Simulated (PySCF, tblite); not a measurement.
# C4H4O: Lewis adducts, NMR shifts

Aim: compute the Lewis adducts, NMR shifts of C4H4O (`C=C=CC=O`).

Computed with tblite 0.8.0 and PySCF 2.14.0 and routines of our own; the level stands in each step. Atoms count from 0.

### Step 1. The starting structure

9 atoms, charge 0, multiplicity 1; geometry from: start built from the parent or by distance geometry.

### Step 2. Geometry optimisation with GFN2-xTB

Job settings and geometry (Å):

```
{"job": {"kind": "relax", "xc": "GFN2-xTB", "basis": "xTB"}, "charge": 0, "multiplicity": 1}
C      1.909000     0.143400     0.001400
C      0.645100    -0.229500    -0.088200
C     -0.567600    -0.623300    -0.131500
C     -1.701900     0.339400     0.080300
O     -1.556800     1.504900     0.385800
H      2.695900    -0.545900    -0.175700
H      2.129500     1.187300     0.232500
H     -0.834200    -1.630000    -0.364100
H     -2.691800    -0.134400     0.009200
```

The run is started by

```sh
> OMP_NUM_THREADS=1 python redox_run.py task.json out
```

This one command runs all jobs of the session in turn.

Output:

```text
step      E/eV     max force
  0    -394.63291    4.447
  1    -394.60144    7.062
  2    -394.80309    0.937
  3    -394.81903    0.469
  4    -394.82699    0.269
  5    -394.83913    0.352
  6    -394.84467    0.333
  7    -394.85860    0.456
  8    -394.89381    1.227
  9    -394.92854    1.436
 10    -395.03092    1.382
 11    -395.17777    1.740
 12    -395.36409    1.396
 13    -395.51982    1.449
 14    -395.67084    1.375
 15    -395.87292    2.083
 16    -395.99169    1.342
 17    -396.07794    1.117
 18    -396.13655    0.924
 19    -396.20129    0.698
 20    -396.25747    0.636
 21    -396.27964    0.480
 22    -396.29899    0.381
 23    -396.31475    0.461
 24    -396.33318    0.464
 25    -396.34583    0.293
 26    -396.35425    0.393
 27    -396.36079    0.271
 28    -396.37057    0.255
 29    -396.37665    0.259
 30    -396.38401    0.218
 31    -396.38858    0.250
 32    -396.39188    0.208
 33    -396.39374    0.124
 34    -396.39495    0.099
 35    -396.39548    0.044
 36    -396.39565    0.035
 37    -396.39575    0.039
 38    -396.39588    0.047
 39    -396.39597    0.032
 40    -396.39602    0.019
 41    -396.39606    0.022
 42    -396.39611    0.029
 43    -396.39619    0.040
 44    -396.39630    0.036
 45    -396.39644    0.037
 46    -396.39666    0.051
 47    -396.39696    0.069
 48    -396.39729    0.076
 49    -396.39753    0.044
 50    -396.39765    0.025
 51    -396.39770    0.021
 52    -396.39774    0.024
 53    -396.39778    0.024
 54    -396.39780    0.008
```

Along the way: (not every step is listed) (the energy doesn't fall at every step)

```
step  energy from step 0 (eV)  largest force (eV/Å)
   0                   0.0000                4.4472
   1                   0.0315                7.0616
   2                  -0.1702                0.9371
   3                  -0.1861                0.4688
   4                  -0.1941                0.2687
   5                  -0.2062                0.3518
   6                  -0.2118                0.3328
   7                  -0.2257                0.4563
   8                  -0.2609                1.2272
  12                  -0.7312                1.3962
  16                  -1.3588                1.3417
  20                  -1.6246                0.6358
  24                  -1.7003                0.4643
  28                  -1.7377                0.2549
  32                  -1.7590                0.2080
  36                  -1.7627                0.0347
  40                  -1.7631                0.0189
  44                  -1.7634                0.0357
  48                  -1.7644                0.0765
  49                  -1.7646                0.0441
  50                  -1.7647                0.0248
  51                  -1.7648                0.0206
  52                  -1.7648                0.0237
  53                  -1.7649                0.0244
  54                  -1.7649                0.0075
```

Close pairs (by a distance rule), those that changed most:

```
 bond  before (Å)  after (Å)  change (Å)
C2–C3       1.503      1.464      -0.038
C1–C2       1.276      1.309      +0.034
C0–C1       1.321      1.288      -0.033
C0–H5       1.061      1.078      +0.017
C0–H6       1.092      1.078      -0.014
C2–H7       1.067      1.081      +0.014
C3–O4       1.214      1.204      -0.010
C3–H8       1.100      1.108      +0.009
```

The final coordinates are the input of the step that follows.

### Step 3. Harmonic vibrations with GFN2-xTB

Job settings and geometry (Å):

```
{"job": {"kind": "ir", "xc": "GFN2-xTB", "basis": "xTB"}, "charge": 0, "multiplicity": 1}
C      1.889127     0.136004     0.034229
C      0.666031    -0.266718     0.044046
C     -0.595132    -0.619158     0.046062
C     -1.677262     0.357632    -0.092971
O     -1.550418     1.548818    -0.213617
H      2.453407     0.211365    -0.880829
H      2.403384     0.410438     0.940658
H     -0.879850    -1.656755     0.150977
H     -2.682163    -0.109639    -0.078913
```

Output:

```text
mode    cm-1     km/mol
  1     132.8      4.13
  2     139.2     11.25
  3     334.6      1.38
  4     394.1      1.08
  5     455.0      3.38
  6     722.3     22.10
  7     842.4     16.95
  8     846.0     68.50
  9     904.8     11.35
 10     943.1      0.14
 11     962.3     31.94
 12    1131.8      9.11
 13    1294.0     86.99
 14    1383.2     53.41
 15    1413.4     10.47
 16    1736.0    389.58
 17    2060.8    346.87
 18    2753.2    170.07
 19    3054.5     13.32
 20    3082.5      0.09
 21    3091.6      1.23
ZPE 165.549  H(298)-E 182.603  G(298)-E 90.777 kJ/mol  S 307.99 J/(mol K)
```

Which atoms move in the most intense modes:

```csv
cm⁻¹,km/mol,atoms
722,22.1,"C3 37 %, C2 21 %, C1 15 %, O4 12 %"
846,68.5,"H6 37 %, H5 36 %, C0 20 %"
962,31.9,"C2 43 %, C3 21 %"
1294,87.0,"H5 26 %, H6 26 %, C2 23 %, H7 17 %"
1383,53.4,H8 68 %
1736,389.6,"C3 59 %, O4 38 %"
2061,346.9,"C1 67 %, C0 17 %, C2 13 %"
2753,170.1,H8 94 %
```

### Step 4. Relaxing the molecule at PBE0-D3(BJ)/ma-def2-SVP

Settings changed since step 3:

```diff
@@ -1,2 +1,2 @@
-{"job": {"kind": "ir", "xc": "GFN2-xTB", "basis": "xTB"}, "charge": 0, "multiplicity": 1}
+{"job": {"xc": "PBE0", "basis": "ma-def2-SVP", "d3": "d3bj", "grid": 1, "kind": "geom"}, "charge": 0, "multiplicity": 1}
 C      1.889127     0.136004     0.034229
```

Output:

```text
step   0  E = -229.54979131  max force = 0.011680
step   1  E = -229.55108808  max force = 0.001853
step   2  E = -229.55109614  max force = 0.000091
optimisation converged
```

It took 6.9 s on 1 thread of Arm Neoverse V2, shared host.

Along the way:

```
step  energy from step 0 (eV)  largest force component (eV/Å)
   0                   0.0000                          0.6006
   1                  -0.0353                          0.0953
   2                  -0.0355                          0.0047
```

Close pairs (by a distance rule), those that changed most:

```
 bond  before (Å)  after (Å)  change (Å)
C0–H6       1.078      1.095      +0.017
C0–H5       1.078      1.095      +0.017
C2–C3       1.464      1.481      +0.017
C2–H7       1.081      1.096      +0.015
C0–C1       1.288      1.302      +0.014
C3–H8       1.108      1.119      +0.010
C1–C2       1.309      1.319      +0.009
C3–O4       1.204      1.205      +0.001
```

The next job starts from the end point, and lists it.

| at the end point | value |
| --- | --- |
| point group (found at 0.08 Å tolerance) | Cs |
| rotational constants (GHz, main isotopes) | 14.095, 3.278, 2.710 |
| dipole moment (D) | 2.95 |

### Step 5. Harmonic vibrations (C4H4O): PBE0-D3(BJ)/ma-def2-SVP

Job settings and geometry (Å):

```
{"job": {"xc": "PBE0", "basis": "ma-def2-SVP", "d3": "d3bj", "grid": 2, "kind": "hessian"}, "charge": 0, "multiplicity": 1}
C      1.913870     0.145295     0.033174
C      0.673200    -0.249425     0.040850
C     -0.592711    -0.618068     0.044756
C     -1.706039     0.349395    -0.092894
O     -1.586032     1.542079    -0.220380
H      2.476386     0.218574    -0.903486
H      2.422995     0.423231     0.961997
H     -0.855055    -1.676654     0.153082
H     -2.720052    -0.122318    -0.070053
```

Output:

```text
coarse grid: 7912 points
cycle   1  E = -229.3965335069  dE =  6.906e-01  |g| = 7.213e-01  |ddm| = 4.268e+00
cycle   2  E = -228.9465839937  dE =  4.499e-01  |g| = 1.639e+00  |ddm| = 6.749e+00
cycle   3  E = -229.5080605167  dE = -5.615e-01  |g| = 9.563e-02  |ddm| = 6.072e+00
cycle   4  E = -229.5098656804  dE = -1.805e-03  |g| = 5.657e-02  |ddm| = 2.267e-01
cycle   5  E = -229.5106576879  dE = -7.920e-04  |g| = 1.713e-02  |ddm| = 1.037e-01
cycle   6  E = -229.5107273132  dE = -6.963e-05  |g| = 4.993e-03  |ddm| = 2.249e-02
cycle   7  E = -229.5107335851  dE = -6.272e-06  |g| = 1.285e-03  |ddm| = 8.322e-03
final grid: 77528 points
cycle   8  E = -229.5510971300  dE =  2.133e-06  |g| = 1.081e-02  |ddm| = 1.022e-01
cycle   9  E = -229.5510235276  dE =  7.360e-05  |g| = 2.211e-02  |ddm| = 4.158e-02
cycle  10  E = -229.5511208632  dE = -9.734e-05  |g| = 1.519e-03  |ddm| = 3.118e-02
cycle  11  E = -229.5511214430  dE = -5.798e-07  |g| = 2.589e-04  |ddm| = 2.108e-03
cycle  12  E = -229.5511214609  dE = -1.791e-08  |g| = 7.908e-05  |ddm| = 4.045e-04
cycle  13  E = -229.5511214626  dE = -1.689e-09  |g| = 1.391e-05  |ddm| = 1.305e-04
cycle  14  E = -229.5511214627  dE = -4.752e-11  |g| = 4.647e-06  |ddm| = 3.359e-05
converged SCF energy = -229.5511214627

mode    cm-1
  1     144.9
  2     151.3
  3     360.6
  4     419.8
  5     509.1
  6     781.0
  7     865.2
  8     884.3
  9     930.5
 10     968.0
 11    1025.4
 12    1116.1
 13    1337.4
 14    1418.7
 15    1452.7
 16    1829.4
 17    2068.9
 18    2945.9
 19    3155.8
 20    3183.4
 21    3252.3
ZPE 172.265  H(298)-E 188.810  G(298)-E 97.893 kJ/mol  S 304.94 J/(mol K)
```

Run time: 1.9 min. Hardware: 1 thread of Arm Neoverse V2, shared host; peak memory 1.6 GiB.

Zero-point energy 172.26 kJ/mol (xTB gave 165.55).

### Step 6. Single point (C₄H₄O): wB97X-D3(BJ)/ma-def2-TZVP

Geometry: PBE0-D3(BJ)/ma-def2-SVP.

Settings changed since step 5:

```diff
@@ -1,2 +1,2 @@
-{"job": {"xc": "PBE0", "basis": "ma-def2-SVP", "d3": "d3bj", "grid": 2, "kind": "hessian"}, "charge": 0, "multiplicity": 1}
+{"job": {"kind": "sp", "xc": "wB97X", "basis": "ma-def2-TZVP", "d3": "d3bj", "grid": 2}, "charge": 0, "multiplicity": 1}
 C      1.913870     0.145295     0.033174
```

Output:

```text
coarse grid: 7912 points
cycle   1  E = -230.0106439700  dE =  8.683e-01  |g| = 8.137e-01  |ddm| = 2.439e+00
cycle   2  E = -229.8762408154  dE =  1.344e-01  |g| = 1.254e+00  |ddm| = 2.189e+00
cycle   3  E = -230.1541064306  dE = -2.779e-01  |g| = 5.065e-02  |ddm| = 1.603e+00
cycle   4  E = -230.1550600711  dE = -9.536e-04  |g| = 3.020e-02  |ddm| = 1.629e-01
cycle   5  E = -230.1553554732  dE = -2.954e-04  |g| = 1.189e-02  |ddm| = 5.797e-02
cycle   6  E = -230.1554192059  dE = -6.373e-05  |g| = 3.385e-03  |ddm| = 2.965e-02
cycle   7  E = -230.1554289080  dE = -9.702e-06  |g| = 1.483e-03  |ddm| = 1.425e-02
final grid: 77528 points
cycle   8  E = -230.1462531180  dE = -2.717e-05  |g| = 4.957e-03  |ddm| = 6.675e-02
cycle   9  E = -230.1462509331  dE =  2.185e-06  |g| = 6.295e-03  |ddm| = 7.635e-03
cycle  10  E = -230.1462574106  dE = -6.478e-06  |g| = 4.805e-04  |ddm| = 4.287e-03
cycle  11  E = -230.1462574603  dE = -4.973e-08  |g| = 2.052e-04  |ddm| = 6.779e-04
cycle  12  E = -230.1462574744  dE = -1.401e-08  |g| = 6.032e-05  |ddm| = 4.442e-04
cycle  13  E = -230.1462574758  dE = -1.420e-09  |g| = 2.016e-05  |ddm| = 1.639e-04
converged SCF energy = -230.1462574758
```

Wall time 5.1 s (1 thread of Arm Neoverse V2, shared host); peak memory 0.8 GiB.

### Step 7. Relaxing the molecule with GFN2-xTB

This step treats C4H5O−, `C=C=CC[O-]`.

Job settings and geometry (Å):

```
{"job": {"kind": "relax", "xc": "GFN2-xTB", "basis": "xTB"}, "charge": -1, "multiplicity": 1}
C      1.930100     0.139200     0.027900
C      0.662500    -0.240800     0.017800
C     -0.575300    -0.625700     0.047900
C     -1.708500     0.364000    -0.113500
O     -1.589300     1.538200    -0.209000
H      2.465400     0.216800    -0.912300
H      2.423400     0.429100     0.951000
H     -0.843600    -1.667600     0.158100
H     -2.711000    -0.129200    -0.071300
H     -1.452800     0.423200     0.980500
```

Output:

```text
step      E/eV     max force
  0    -412.46444   11.770
  1    -413.46519    5.429
  2    -413.95710    4.176
  3    -414.71721    2.166
  4    -414.82655    1.333
  5    -414.93087    0.682
  6    -414.97231    0.640
  7    -414.99809    0.579
  8    -415.02800    0.406
  9    -415.05100    0.456
 10    -415.06577    0.386
 11    -415.07157    0.227
 12    -415.07492    0.152
 13    -415.07658    0.142
 14    -415.07860    0.154
 15    -415.08177    0.176
 16    -415.08578    0.190
 17    -415.08999    0.189
 18    -415.09361    0.170
 19    -415.09622    0.164
 20    -415.09837    0.139
 21    -415.09973    0.080
 22    -415.10033    0.068
 23    -415.10072    0.061
 24    -415.10111    0.054
 25    -415.10167    0.072
 26    -415.10239    0.095
 27    -415.10311    0.091
 28    -415.10366    0.060
 29    -415.10406    0.064
 30    -415.10443    0.067
 31    -415.10478    0.064
 32    -415.10504    0.042
 33    -415.10520    0.031
 34    -415.10533    0.034
 35    -415.10551    0.050
 36    -415.10573    0.054
 37    -415.10600    0.053
 38    -415.10636    0.056
 39    -415.10694    0.075
 40    -415.10807    0.157
 41    -415.10997    0.243
 42    -415.11204    0.239
 43    -415.11487    0.116
 44    -415.11627    0.176
 45    -415.11731    0.174
 46    -415.11844    0.125
 47    -415.12015    0.146
 48    -415.12095    0.116
 49    -415.12183    0.088
 50    -415.12238    0.050
 51    -415.12271    0.064
 52    -415.12296    0.070
 53    -415.12321    0.071
 54    -415.12380    0.055
 55    -415.12414    0.053
 56    -415.12456    0.066
 57    -415.12488    0.064
 58    -415.12525    0.054
 59    -415.12572    0.076
 60    -415.12632    0.116
 61    -415.12694    0.113
 62    -415.12742    0.072
 63    -415.12768    0.037
 64    -415.12780    0.040
 65    -415.12788    0.027
 66    -415.12796    0.016
 67    -415.12799    0.010
 68    -415.12801    0.008
```

Step by step: (not every step is listed)

| step | energy from step 0 (eV) | largest force (eV/Å) |
| --- | --- | --- |
| 0 | 0.0000 | 11.7702 |
| 1 | -1.0007 | 5.4286 |
| 2 | -1.4927 | 4.1763 |
| 3 | -2.2528 | 2.1658 |
| 4 | -2.3621 | 1.3325 |
| 5 | -2.4664 | 0.6825 |
| 6 | -2.5079 | 0.6396 |
| 7 | -2.5336 | 0.5786 |
| 8 | -2.5636 | 0.4063 |
| 13 | -2.6121 | 0.1424 |
| 18 | -2.6292 | 0.1695 |
| 23 | -2.6363 | 0.0613 |
| 28 | -2.6392 | 0.0597 |
| 33 | -2.6408 | 0.0308 |
| 38 | -2.6419 | 0.0559 |
| 43 | -2.6504 | 0.1161 |
| 48 | -2.6565 | 0.1156 |
| 53 | -2.6588 | 0.0710 |
| 58 | -2.6608 | 0.0537 |
| 63 | -2.6632 | 0.0372 |
| 64 | -2.6634 | 0.0399 |
| 65 | -2.6634 | 0.0270 |
| 66 | -2.6635 | 0.0156 |
| 67 | -2.6635 | 0.0105 |
| 68 | -2.6636 | 0.0083 |

Close pairs (by a distance rule), those that changed most:

```csv
bond,before (Å),after (Å),change (Å)
C3–O4,1.184,1.280,+0.096
C2–C3,1.513,1.592,+0.079
C3–H8,1.118,1.155,+0.036
C3–H9,1.125,1.155,+0.030
C0–C1,1.323,1.308,-0.015
C1–C2,1.297,1.285,-0.012
C0–H6,1.086,1.082,-0.004
C2–H7,1.082,1.085,+0.004
```

The next job starts from the end point, and lists it.

### Step 8. Harmonic vibrations with GFN2-xTB

Job settings and geometry (Å):

```
{"job": {"kind": "ir", "xc": "GFN2-xTB", "basis": "xTB"}, "charge": -1, "multiplicity": 1}
C      1.987421     0.107041    -0.096624
C      0.750100    -0.284077     0.070487
C     -0.493771    -0.569148     0.221284
C     -1.724689     0.438126     0.147979
O     -1.526388     1.679449    -0.091743
H      2.457705     0.123658    -1.071202
H      2.600349     0.438290     0.731504
H     -0.824004    -1.582415     0.425699
H     -2.391123    -0.111044    -0.618332
H     -2.234749     0.207367     1.158093
```

Output:

```text
mode    cm-1     km/mol
  1      96.5      2.59
  2     132.5      5.16
  3     296.0      0.57
  4     357.3      5.42
  5     399.6      0.95
  6     633.4     31.87
  7     688.1     77.67
  8     769.9     16.51
  9     837.3      0.20
 10     955.0     34.57
 11    1008.6      6.49
 12    1108.6     35.03
 13    1217.7    135.74
 14    1287.7      4.30
 15    1317.9    322.13
 16    1360.8    239.15
 17    1460.3     20.85
 18    1481.2    149.67
 19    2040.8    347.41
 20    2056.1    638.42
 21    2277.3    623.96
 22    2969.9    161.22
 23    3005.2    112.18
 24    3016.2    124.34
ZPE 184.069  H(298)-E 202.076  G(298)-E 108.110 kJ/mol  S 315.17 J/(mol K)
```

Which atoms move in the most intense modes:

| cm⁻¹ | km/mol | atoms |
| --- | --- | --- |
| 1218 | 135.7 | C2 33 %, C0 15 %, C3 10 % |
| 1318 | 322.1 | C3 47 %, O4 38 % |
| 1361 | 239.2 | H8 31 %, H9 31 % |
| 1481 | 149.7 | H8 46 %, H9 46 % |
| 2041 | 347.4 | C1 67 %, C2 16 %, C0 13 % |
| 2056 | 638.4 | H9 47 %, H8 46 % |
| 2277 | 624.0 | H8 48 %, H9 47 % |
| 2970 | 161.2 | H7 92 % |

[end of part 1 of 3]
